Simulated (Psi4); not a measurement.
# CHF2O (SMILES [O]C(F)F) at USCAN/cc-pVTZ (sweep point 7)

Aim: the vertical doublet–quartet gap of CHF2O at USCAN/cc-pVTZ (sweep point 7), from 2 runs. The job is set up through a Python script.

The calculation is run with Psi4 1.11.

4 further runs of the same task are left out: 4 set aside as unsound or not needed.

**1. The structure to begin with**

The species is CHF2O (5 atoms), meant as a doublet with charge 0. SMILES: `[O]C(F)F`. Geometry: relaxed at PBE0-D4/def2-TZVP.

Bond lengths: O1–C2 1.320 Å, C2–F3 1.347 Å, C2–F4 1.347 Å, C2–H5 1.113 Å. Angles: O1–C2–F3 113.9°, O1–C2–F4 113.9°, F3–C2–F4 106.7°, O1–C2–H5 103.3°, F3–C2–H5 109.5°, F4–C2–H5 109.5°.

**2. The energy at USCAN/cc-pVTZ (sweep point 7)**

Contents of chf2o.py:

```python
import psi4

psi4.set_memory('1600 MB')
psi4.set_num_threads(1)
psi4.set_output_file('output.dat', False)

m = psi4.geometry("""
0 2
O     -0.541600    -0.387700     1.137900
C      0.011000     0.001200     0.004100
F      1.102700    -0.708000    -0.342800
F     -0.825400    -0.034200    -1.051500
H      0.303300     1.055000     0.210800
symmetry c1
""")

options = {'basis': 'cc-pVTZ', 'reference': 'uks', 'puream': True, 'scf_type': 'pk', 'dft_radial_points': 150, 'dft_spherical_points': 974, 'maxiter': 150}
psi4.set_options(options)

e = psi4.energy("scan", molecule=m)
print(f'total energy {e:.8f} hartree = {e * 27.211386:.5f} eV')
```

Command:

```bash
$ python chf2o.py
```

output.dat:

```text
[...]
  Running in c1 symmetry.
[...]
  Nuclear repulsion =  125.371685221319382
[...]
  Multiplicity = 2
[...]
  Nalpha       = 17
  Nbeta        = 16
[...]
    Number of basis functions: 134
[...]
   @UKS iter   1:  -313.47182285858378   -2.40269e-01   3.98190e-03 DIIS/ADIIS
[...]
   @UKS iter  10:  -313.57528720958999   -1.45119e-08   1.98836e-07 DIIS
[...]
   @S^2 Observed:                7.547200508E-01
[...]
    Orbital Energies [Eh]
    ---------------------
    Alpha Occupied:
       1A    -24.521818     2A    -24.521816     3A    -19.060203
       4A    -10.265683     5A     -1.256401     6A     -1.188798
       7A     -1.064199     8A     -0.664823     9A     -0.572309
      10A     -0.548651    11A     -0.514752    12A     -0.427246
      13A     -0.409855    14A     -0.392075    15A     -0.386731
      16A     -0.350694    17A     -0.334116
    Alpha Virtual:
      18A      0.054937    19A      0.113241    20A      0.133001
      21A      0.172438    22A      0.266157    23A      0.286847
      24A      0.308876    25A      0.377837    26A      0.433816
[...]
  @UKS Final Energy:  -313.57528720958999
   => Energetics <=
    Nuclear Repulsion Energy =            125.3716852213193818
    One-Electron Energy =                -682.7269104959837023
    Two-Electron Energy =                 278.9910860620963717
    DFT Exchange-Correlation Energy =     -35.2111479970219818
    Empirical Dispersion Energy =           0.0000000000000000
    VV10 Nonlocal Energy =                  0.0000000000000000
    Total Energy =                       -313.5752872095899875
[...]
 Multipole Moments:
 ------------------------------------------------------------------------------------
     Multipole            Electronic (a.u.)      Nuclear  (a.u.)        Total (a.u.)
 ------------------------------------------------------------------------------------
 L = 1.  Multiply by 2.5417464519 to convert [e a0] to [Debye]
 Dipole X            :          0.1764857           -0.0215411            0.1549447
 Dipole Y            :         -0.8735554            1.4163384            0.5427830
 Dipole Z            :         -1.3108115            1.4052524            0.0944409
 Magnitude           :                                                    0.5723114
[...]
```

On the terminal:

```text
total energy -313.57528721 hartree = -8532.81818 eV
```

Wall time 85 s (1 thread of Intel Xeon 6975P-C (Granite Rapids), shared host); peak memory 1 GiB.

**3. The quartet, same level**

Contents of chf2o.py:

```python
import psi4

psi4.set_memory('1600 MB')
psi4.set_num_threads(1)
psi4.set_output_file('chf2o.out', False)

geom = psi4.geometry("""
0 4
O     -0.541600    -0.387700     1.137900
C      0.011000     0.001200     0.004100
F      1.102700    -0.708000    -0.342800
F     -0.825400    -0.034200    -1.051500
H      0.303300     1.055000     0.210800
symmetry c1
""")

psi4.set_options({
    'reference': 'uks',
    'puream': True,
    'scf_type': 'pk',
    'dft_radial_points': 150,
    'dft_spherical_points': 974,
    'maxiter': 150,
})

result, w = psi4.energy("scan/cc-pVTZ", return_wfn=True)
print(f'scan/cc-pVTZ energy: {result:.10f} Eh')
```

Command:

```bash
$ python chf2o.py
```

chf2o.out:

```text
[...]
  Running in c1 symmetry.
[...]
  Nuclear repulsion =  125.371685221319382
[...]
  Multiplicity = 4
[...]
  Nalpha       = 18
  Nbeta        = 15
[...]
    Number of basis functions: 134
[...]
   @UKS iter   1:  -313.16947565053511    6.20783e-02   2.40769e-03 ADIIS/DIIS
[...]
   @UKS iter  12:  -313.22458277221358   -1.44706e-08   1.11417e-07 DIIS
[...]
   @S^2 Observed:                3.758606256E+00
[...]
    Orbital Energies [Eh]
    ---------------------
    Alpha Occupied:
       1A    -24.615097     2A    -24.615093     3A    -19.232877
       4A    -10.309502     5A     -1.337928     6A     -1.269728
       7A     -1.198172     8A     -0.748285     9A     -0.645160
      10A     -0.642902    11A     -0.621543    12A     -0.538972
      13A     -0.513377    14A     -0.480294    15A     -0.478545
      16A     -0.456957    17A     -0.431497    18A     -0.012934
    Alpha Virtual:
      19A      0.036359    20A      0.065520    21A      0.097199
      22A      0.191940    23A      0.226984    24A      0.240863
      25A      0.315451    26A      0.361985    27A      0.456217
[...]
  @UKS Final Energy:  -313.22458277221358
   => Energetics <=
    Nuclear Repulsion Energy =            125.3716852213193818
    One-Electron Energy =                -679.6540291064206940
    Two-Electron Energy =                 276.0982620221441266
    DFT Exchange-Correlation Energy =     -35.0405009092563375
    Empirical Dispersion Energy =           0.0000000000000000
    VV10 Nonlocal Energy =                  0.0000000000000000
    Total Energy =                       -313.2245827722135800
[...]
 Multipole Moments:
 ------------------------------------------------------------------------------------
     Multipole            Electronic (a.u.)      Nuclear  (a.u.)        Total (a.u.)
 ------------------------------------------------------------------------------------
 L = 1.  Multiply by 2.5417464519 to convert [e a0] to [Debye]
 Dipole X            :         -0.5641643           -0.0215411           -0.5857054
 Dipole Y            :         -3.1079913            1.4163384           -1.6916529
 Dipole Z            :         -1.4201451            1.4052524           -0.0148926
 Magnitude           :                                                    1.7902408
[...]
```

Standard output:

```text
scan/cc-pVTZ energy: -313.2245827722 Eh
```

Wall time 1.7 min (1 thread of Intel Xeon 6975P-C (Granite Rapids), shared host); peak memory 1 GiB.

**4. Summary of results**

Level: USCAN/cc-pVTZ (sweep point 7).

```
                                        quantity          value
                           doublet: total energy  -313.57529 Eh
                          doublet: dipole moment         1.45 D
     doublet: HOMO energy (highest over α and β)       -8.60 eV
      doublet: LUMO energy (lowest over α and β)       -6.33 eV
                                   doublet: ⟨S²⟩          0.755
                           quartet: total energy  -313.22458 Eh
                          quartet: dipole moment         4.55 D
     quartet: HOMO energy (highest over α and β)       -0.35 eV
                                   quartet: ⟨S²⟩          3.759
vertical energy of the quartet above the doublet       9.543 eV
```

What this shows: At this shape the quartet lies 9.54 eV (921 kJ/mol) above the doublet.
